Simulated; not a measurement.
**Counterpoise correction, worked out**

The pair of N2 (SMILES N#N, atoms 1–2) and CH2O2 (SMILES OC=O, atoms 3–7), both closed shells, in one local arrangement (a lower one may exist), relaxed at PBE0-D4/def2-TZVP:

| atom | x (Å) | y (Å) | z (Å) |
| --- | --- | --- | --- |
| N1 | 0.1180 | -0.1118 | -2.2538 |
| N2 | 0.5839 | -0.6431 | -3.0819 |
| O3 | -0.7132 | 0.8219 | 0.6656 |
| C4 | -0.0042 | -0.0115 | 1.4257 |
| O5 | 0.7307 | -0.8623 | 1.0186 |
| H6 | -0.5216 | 0.6088 | -0.2624 |
| H7 | -0.1937 | 0.1978 | 2.4883 |

Computed with an electronic-structure code (basis: def2-TZVPPD); correlated methods freeze the cores.

MP2 total energies in eV:

| system | geometry | basis functions | energy |
| --- | --- | --- | --- |
| pair | pair | all | -8132.02622 |
| N2 | as in the pair | all (partner as ghosts) | -2975.88062 |
| CH2O2 | as in the pair | all (partner as ghosts) | -5156.06319 |
| N2 | as in the pair | its own | -2975.86813 |
| CH2O2 | as in the pair | its own | -5156.05696 |
| N2 | free (PBE0-D4 minimum) | its own | -2975.87102 |
| CH2O2 | free (PBE0-D4 minimum) | its own | -5156.05768 |

Question: Work out the interaction energy with and without the counterpoise correction, the superposition error, and the binding energy from the relaxed fragments.

Answer: Without correction: -8132.02622 − (-2975.86813) − (-5156.05696) = -0.10113 eV.
With correction (each fragment in the whole basis): -8132.02622 − (-2975.88062) − (-5156.06319) = -0.08241 eV = -1.90 kcal/mol.
The superposition error is the difference, 0.01872 eV, 19 % of the uncorrected value: each fragment borrows its partner's functions.
Deformation from the free shapes: 0.00289 eV for N2 and 0.00072 eV for CH2O2.
Binding energy from relaxed fragments: -0.08241 + 0.00289 + 0.00072 = -0.07880 eV = -1.82 kcal/mol (electronic, without zero-point energy; negative means bound). For comparison, the corrected interaction energy by CCSD(T) at an estimated basis limit (MP2 extrapolated from triple and quadruple zeta, plus CCSD(T) − MP2 in triple zeta) is -0.083 eV.

The T1 diagnostic stays at or below 0.017.

For scale, one of the runs: CCSD(T)/def2-TZVPPD, 225 basis functions, launched by `dft run in.yaml --threads 4 --pin off --events-out ev --progress --plain --max-ram 9574MiB`. The run took 26 s on 4 CPU threads of an Intel Xeon 6975P-C (shared host), with 4.3 GiB of host memory at its peak.
